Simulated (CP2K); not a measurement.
# C3H7N (SMILES NC1CC1), step by step, part 2 of 2

CP2K 2026.2.

### Step 4. The vertical excitations at PBE0/TZVP-MOLOPT-PBE0-GTH (core potential, admm exchange PBEX, admm type ADMM2, dipole form LENGTH) (run 8)

job.inp reads:

```
&GLOBAL
  PROJECT job
  RUN_TYPE ENERGY
  PRINT_LEVEL MEDIUM
&END

&FORCE_EVAL
  METHOD QS
  &DFT
    BASIS_SET_FILE_NAME BASIS_MOLOPT_UZH
    BASIS_SET_FILE_NAME BASIS_ADMM_UZH
    POTENTIAL_FILE_NAME POTENTIAL_UZH
    CHARGE 0
    MULTIPLICITY 1
    &QS
      METHOD GPW
      EPS_DEFAULT 1.0E-10
    &END
    &MGRID
      CUTOFF 800
      REL_CUTOFF 50
      NGRIDS 4
    &END
    &POISSON
      PERIODIC NONE
      POISSON_SOLVER WAVELET
    &END
    &SCF
      SCF_GUESS ATOMIC
      EPS_SCF 1.0E-06
      MAX_SCF 40
      &OT ON
        MINIMIZER DIIS
        PRECONDITIONER FULL_ALL
      &END
      &OUTER_SCF
        EPS_SCF 1.0E-06
        MAX_SCF 5
      &END
    &END
    &XC
      &XC_FUNCTIONAL
        &HYB_GGA_XC_PBEH
        &END
      &END
      &HF
        FRACTION 0.25
        &SCREENING
          EPS_SCHWARZ 1.0E-09
          SCREEN_ON_INITIAL_P F
        &END
        &INTERACTION_POTENTIAL
          POTENTIAL_TYPE COULOMB
        &END
        &MEMORY
          MAX_MEMORY 1750
        &END
      &END
    &END
    &AUXILIARY_DENSITY_MATRIX_METHOD
      ADMM_TYPE ADMM2
      EXCH_CORRECTION_FUNC PBEX
    &END
    &PRINT
      &MOMENTS
        PERIODIC F
        REFERENCE COM
        MAX_MOMENT 1
      &END
      &MO_CUBES
        NLUMO 5
        NHOMO -1
        WRITE_CUBE F
      &END
      &HIRSHFELD OFF
      &END
    &END
  &END
  &SUBSYS
    &CELL
      ABC [angstrom] 10.1 10.1 10.1
      PERIODIC NONE
    &END
    &COORD
      N     -1.141910     0.929420    -0.440340
      C      0.164370     0.491040    -0.037410
      C      0.230260    -0.639120     0.944690
      C      0.594800    -0.871080    -0.490550
      H     -1.113400     1.354890    -1.360960
      H     -1.512590     1.611820     0.212620
      H      0.943940     1.253970     0.037690
      H      1.013880    -0.634090     1.686650
      H     -0.708380    -1.041720     1.289710
      H      1.631490    -1.027740    -0.745990
      H     -0.102470    -1.427370    -1.096110
    &END
    &TOPOLOGY
      &CENTER_COORDINATES
      &END
    &END
    &KIND N
      BASIS_SET ORB TZVP-MOLOPT-PBE0-GTH-q5
      BASIS_SET AUX_FIT admm-dzp-q5
      POTENTIAL GTH-PBE0-q5
    &END
    &KIND C
      BASIS_SET ORB TZVP-MOLOPT-PBE0-GTH-q4
      BASIS_SET AUX_FIT admm-dzp-q4
      POTENTIAL GTH-PBE0-q4
    &END
    &KIND H
      BASIS_SET ORB TZVP-MOLOPT-PBE0-GTH-q1
      BASIS_SET AUX_FIT admm-dzp-q1
      POTENTIAL GTH-PBE0-q1
    &END
  &END
  &PROPERTIES
    &TDDFPT
      NSTATES 4
      MAX_ITER 50
      CONVERGENCE [eV] 1.0E-04
      &DIPOLE_MOMENTS
        DIPOLE_FORM LENGTH
      &END
    &END
  &END
&END
```

On the command line:

```console
OMP_NUM_THREADS=2 cp2k.psmp job.inp > job.out
```

The program printed:

```text
CP2K| version string:                                       CP2K version 2026.2
[...]
 GLOBAL| Method name                                                        CP2K
[...]
 GLOBAL| Run type                                                         ENERGY
[...]
 DFT| Spin restricted Kohn-Sham (RKS) calculation                            RKS
 DFT| Multiplicity                                                             1
[...]
 DFT| Charge                                                                   0
[...]
 FUNCTIONAL| HYB_GGA_XC_PBEH:
[...]
 QS| Method:                                                                 GPW
[...]
 QS| Density cutoff [a.u.]:                                                400.0
[...]
 QS| Relative density cutoff [a.u.]:                                        25.0
[...]
                             - Atoms:                                         11
[...]
                             - Spherical basis functions:                    110
[...]
 Number of electrons:                                                         24
[...]
     1 OT DIIS     0.15E+00    9.9     0.17214083       -27.5780672231 -2.76E+01
[...]
     1 OT DIIS     0.15E+00   16.4     0.00000094       -31.1190134169 -9.04E-11
  *** SCF run converged in     1 steps ***
[...]
  Overlap energy of the core charge distribution:               0.00000249439929
  Self energy of the core charge distribution:                -74.48403319307637
  Core Hamiltonian energy:                                     23.41959716603496
  Hartree energy:                                              30.25041386503539
  Exchange-correlation energy:                                 -8.07011195361519
  Hartree-Fock Exchange energy:                                -2.23488179568030
  Total energy:                                               -31.11901341690222
[...]
                     Mulliken Population Analysis
 #  Atom  Element  Kind  Atomic population                           Net charge
       1     N        1          5.381412                             -0.381412
       2     C        2          3.970994                              0.029006
       3     C        2          4.149036                             -0.149036
       4     C        2          4.149068                             -0.149068
       5     H        3          0.858056                              0.141944
       6     H        3          0.858105                              0.141895
       7     H        3          0.932837                              0.067163
       8     H        3          0.931050                              0.068950
       9     H        3          0.919182                              0.080818
      10     H        3          0.931044                              0.068956
      11     H        3          0.919216                              0.080784
 # Total charge                             24.000000                 -0.000000
[...]
  Dipole moment [Debye]
    X=  0.5692953E+00 Y=  0.1128088E+01 Z= -0.3973559E-01  Total=      1.2642226
[...]
 HOMO - LUMO gap [eV] :    9.186261
[...]
 TDDFPT|                               1       110        12        98       110
[...]
 TDDFPT|      1       7.68504   1.1865E-03  2.3888E-01 -3.9088E-02   1.10322E-02
 TDDFPT|      2       8.91796   1.0427E-01 -6.3664E-02 -4.0745E-01   3.95327E-02
 TDDFPT|      3       9.07790   2.0746E-02 -1.4986E-02 -8.5078E-02   1.75548E-03
 TDDFPT|      4       9.18586   3.0528E-01  3.9546E-01  1.4857E-02   5.62183E-02
[...]
 ENERGY| Total FORCE_EVAL ( QS ) energy [hartree]            -31.119013416902224
[...]
```

Wall time 8.3 min (2 threads of Arm Neoverse V1, shared host); peak memory 4.1 GiB.

The roots found:

```
excited state  energy (eV)  strength
            1        7.685    0.0110
            2        8.918    0.0395
            3        9.078    0.0018
            4        9.186    0.0562
```

### Step 5. Overview of the runs

```
run  cutoff  energy (Eh)  dipole moment (D)  HOMO energy (eV)  LUMO energy (eV)  wall time
  5     350   -31.119051               1.26             -6.73              2.45    1.8 min
  6     450   -31.118993               1.26             -6.73              2.45    3.5 min
  7     600   -31.119011               1.26             -6.73              2.45    4.4 min
  8     800   -31.119013               1.26             -6.73              2.45    8.3 min
```

Convergence of the HOMO–LUMO gap of singlet C3H7N with the cutoff, against the last point:

```
cutoff  from the last (eV)  wall time
350 Ry             +0.0016    1.8 min
450 Ry             -0.0009    3.5 min
600 Ry             +0.0000    4.4 min
800 Ry             +0.0000    8.3 min
```

Convergence of the dipole moment of singlet C3H7N with the cutoff, against the last point:

```
cutoff  from the last (D)  wall time
350 Ry            +0.0001    1.8 min
450 Ry            -0.0000    3.5 min
600 Ry            -0.0000    4.4 min
800 Ry            +0.0000    8.3 min
```

### Step 6. Results

This closing draws on all 2 parts.

```
                                                  quantity         value
            run 8, PBE0/TZVP-MOLOPT-PBE0-GTH: total energy  -31.11901 Eh
           run 8, PBE0/TZVP-MOLOPT-PBE0-GTH: dipole moment        1.26 D
             run 8, PBE0/TZVP-MOLOPT-PBE0-GTH: HOMO energy      -6.73 eV
             run 8, PBE0/TZVP-MOLOPT-PBE0-GTH: LUMO energy       2.45 eV
           run 8, PBE0/TZVP-MOLOPT-PBE0-GTH: HOMO–LUMO gap       9.19 eV
run 8, PBE0/TZVP-MOLOPT-PBE0-GTH: lowest excitation energy       7.69 eV
```

For the HOMO–LUMO gap of singlet C3H7N to stay within 0.001 eV of the last point, 450 Ry is the first point of the series from which all later ones do (3.5 min against 8.3 min). Over the runs the total energy spans 0.002 eV. All runs together took 18 min, the longest 8.3 min.
